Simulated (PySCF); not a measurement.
# Frontier orbitals and the lowest excitations

Species: 1,1-difluoro-2-chlorocyclopropane, C3H3ClF2.
Z-matrix (Å and degrees, GFN2-xTB geometry), rows numbered from 1:
```
F 
C   1  1.3394
F   2  1.3473  1  108.48
C   2  1.4886  1  120.66  3   144.11
C   2  1.4935  1  121.53  3  -143.17
Cl  5  1.7527  2  119.63  4   108.47
H   4  1.0792  2  116.56  5  -107.97
H   4  1.0790  2  118.52  5   107.93
H   5  1.0815  2  117.74  4  -109.04
```

Theory: TDDFT PBE0/def2-SVPD, vertical, gas phase, core orbitals frozen in the response in PySCF 2.14.0, density-fitted response routines.

Kohn–Sham orbitals with the atoms that hold most of them (Löwdin shares over 4%, at most four atoms; ? is withheld):

```tsv
orbital	ε (eV)	atoms
HOMO-3	-11.28	C5 28%, Cl6 27%, C4 18%, F1 10%
HOMO-2	-9.85	Cl6 52%, C5 11%, C4 11%, F1 9%
HOMO-1	-8.84	Cl6 58%, C4 16%, C5 11%, C2 4%
HOMO	-8.36	?
LUMO	-0.04	?
LUMO+1	0.69	Cl6 19%, C4 18%, H9 15%, C5 14%
LUMO+2	1.20	Cl6 23%, H7 17%, H9 14%, C4 14%
```

Problem. Give the leading atoms of the LUMO.

Solution. Cl6 (bonded to C) 47%; C5 (bonded to 2 C, Cl and H) 23%; C4 (bonded to 2 C and 2 H) 8%; C2 (bonded to 2 C and 2 F) 7%. By element: chlorine 47%, carbon 37%.

Problem. Which atoms hold the HOMO, and with what shares?

Solution. Cl6 (bonded to C) 40%; C5 (bonded to 2 C, Cl and H) 17%; C2 (bonded to 2 C and 2 F) 16%; F3 (bonded to C) 8%. By element: chlorine 40%, carbon 33% or more, fluorine 8% or more.

Problem. How does S1 compare with the orbital gap of 8.32 eV?

Solution. S1 is at 6.67 eV (f = 0.0032), 1.65 eV below the gap, made of HOMO→LUMO (98%). Without the coupling terms of the response equations the lowest excitation would equal the gap.

Problem. One configuration dominates each of S1, S2, S3, S4 and S5. Which, and how do the shares of the two leading atoms of either orbital change from the occupied to the empty one?

Solution. 
- S1 (6.67 eV, f 0.0032), HOMO→LUMO (98%): Cl6 40% → 47%, C5 17% → 23%
- S2 (7.13 eV, f 0.0073), HOMO-1→LUMO (98%): Cl6 58% → 47%, C4 16% → 8%, C5 11% → 23%
- S3 (7.80 eV, f 0.016), HOMO→LUMO+1 (93%): Cl6 40% → 19%, C5 17% → 14%, C4 at most 9% → 18%
- S4 (8.18 eV, f 0.019), HOMO-2→LUMO (86%): Cl6 52% → 47%, C5 11% → 23%
- S5 (8.29 eV, f 0.0016), HOMO-1→LUMO+1 (85%): Cl6 58% → 19%, C4 16% → 18%

The TDDFT PBE0/def2-SVPD run behind this (9 atoms in its input) took 13 s of wall time on one thread (processor not recorded).
